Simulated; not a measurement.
Basis-set extrapolation for C₃H₈O₂, SMILES `COCCO` (PBE0-D4/def2-TZVP geometry, frozen core). Multiplicity 1, RHF reference.

```json
{"": "HF", "def2-TZVPP": "-268.072015", "def2-QZVPP": "-268.084970"}
{"": "MP2 correlation", "def2-TZVPP": "-0.999466", "def2-QZVPP": "-1.071587"}
{"": "CCSD(T) correlation", "def2-TZVPP": "-1.076874", "def2-QZVPP": "not run"}
```

Energies in hartree. Use E(X) = E(∞) + A·exp(−7.88·√X) for Hartree–Fock and E(X) = E(∞) + B·X^(−2.97) for correlation, with X = 3 and 4, and add CCSD(T) minus MP2 of the smaller set to the MP2 limit.

Q: What is the CCSD(T) energy at the basis-set limit?

A: HF limit: -268.084970 + (-0.012955) × 0.13774 = -268.08675. MP2 limit: -1.071587 + (-0.072121) × 0.74074 = -1.12501. Higher-order term: -1.076874 − (-0.999466) = -0.07741. Total: -269.28917 hartree, 88.0 kcal/mol below CCSD(T)/def2-TZVPP.

Wall-clock times of runs on this molecule (13 atoms): PBE0-D4/def2-TZVPP single point, 2.8 s; CCSD(T)/def2-TZVPP single point, 4.1 min. They ran on 4 threads of Arm Neoverse V1. The hosts were shared, so the times are rough. The program was a development build.
